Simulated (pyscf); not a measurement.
H₃C–Si(OH)(OH)–OH + H₃C–Si(OH)(OH)–OH → H₃C–Si(OH)(OH)–O–Si(CH₃)(OH)–OH + H₂O (four-centre exchange; singlet surface; O–Si, H–O broken, O–Si, H–O formed). Structures and frequencies: ωB97X-D3(BJ)/def2-SVP in PySCF. Energies in kJ/mol from the separated reactants.

```tsv
level	barrier	reaction energy
ωB97X-D3(BJ)/def2-TZVP	(withheld)	(withheld)
PBE/def2-TZVP	(withheld)	-14.1
r²SCAN/def2-TZVP	73.4	-19.9
B3LYP-D3(BJ)/def2-TZVP	78.0	-26.9
PBE0-D3(BJ)/def2-TZVP	69.7	-24.6
HF/def2-TZVP	175.6	-10.7
```

### Question
Fill in the missing entries.

### Answer

- ωB97X-D3(BJ)/def2-TZVP, barrier: 73.6
- ωB97X-D3(BJ)/def2-TZVP, reaction energy: -30.4
- PBE/def2-TZVP, barrier: 76.6

The functionals in the table span 8.4 kJ/mol in this barrier, from PBE0-D3(BJ) to B3LYP-D3(BJ). On the reactant side the descent ends in a complex (not fully relaxed), 29.8 kJ/mol under the separated species and 103.5 kJ/mol under the saddle at ωB97X-D3(BJ)/def2-TZVP. On the product side the descent ends in a bound adduct (not fully relaxed), 39.9 kJ/mol under the separated species and 144.0 kJ/mol under the saddle at ωB97X-D3(BJ)/def2-TZVP. This is the saddle that the search found; another between the same sides may lie lower.
